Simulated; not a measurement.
```yaml
crystal:
  periodic: [false, false, false]
  atoms:
    - {symbol: Cl, position_ang: [-0.965383, -0.162749, -0.001699]}
    - {symbol: N, position_ang: [0.662904, 0.587771, 0.005065]}
    - {symbol: O, position_ang: [1.558848, -0.153931, -0.000669]}
basis:
  gaussian: {orbitals: def2-TZVP}
hamiltonian: {xc: pbe0}
relax: {f_tol: 0.004, max_steps: 80}
```

```sh
$ dft run in.yaml --threads 1 --pin off --events-out ev --progress --plain --max-ram 2176MiB
```

Steps of the relaxation (energy above the last step; positions in Å, forces in eV/Å):

```
3
step 1, 118.0 meV
Cl   -0.965   -0.163   -0.002   -0.990   -0.593   -0.005
N     0.663    0.588    0.005    2.455   -0.372   -0.002
O     1.559   -0.154   -0.001   -1.465    0.965    0.007
```

```
3
step 2, 69.3 meV
Cl   -0.972   -0.170   -0.002   -0.945   -0.439   -0.004
N     0.679    0.594    0.005    1.460   -0.001    0.001
O     1.550   -0.154   -0.001   -0.515    0.440    0.003
```

```
3
step 3, 5.6 meV
Cl   -1.057   -0.195   -0.002    0.223    0.127    0.001
N     0.738    0.614    0.005    0.334   -0.689   -0.006
O     1.575   -0.148   -0.001   -0.556    0.563    0.004
```

```
3
step 5, 0.0 meV
Cl   -1.043   -0.190   -0.002   -0.002   -0.001    0.000
N     0.730    0.606    0.005    0.013   -0.007    0.000
O     1.569   -0.145   -0.001   -0.011    0.009    0.000
```

```
3
step 6, 0.0 meV
Cl   -1.043   -0.190   -0.002    0.000    0.000    0.000
N     0.730    0.607    0.005   -0.001    0.000    0.000
O     1.569   -0.145   -0.001    0.001    0.000    0.000
```

Close pairs at the end: N2–O3 1.127 Å, Cl1–N2 1.944 Å.

A stationary point of restricted PBE0 after 6 steps (its stability towards spin polarisation wasn't tested); no frequencies were run, so it isn't proven a minimum. 9.5 s on 1 thread of Intel Xeon Platinum 8488C, shared host.
